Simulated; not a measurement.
Input:

Input:
```yaml
crystal:
  periodic: [false, false, false]
  atoms:
    - {symbol: P, position_ang: [0.98772959, -0.00293476, -0.02560545]}
    - {symbol: P, position_ang: [-0.99436555, 0.02752220, 0.03290128]}
basis:
  gaussian:
    orbitals: def2-TZVP
hamiltonian:
  xc: b3lyp
  dispersion: d3bj
total_charge: -1
magnetization: {spin_polarized: true, initial_magnetization: 1}
relax: {f_tol: 0.002, max_steps: 150}
```

### Question
Predict the final energy.

### Answer
-682.76625 Eh (B3LYP-D3(BJ)/def2-TZVP). The basis has 74 functions.
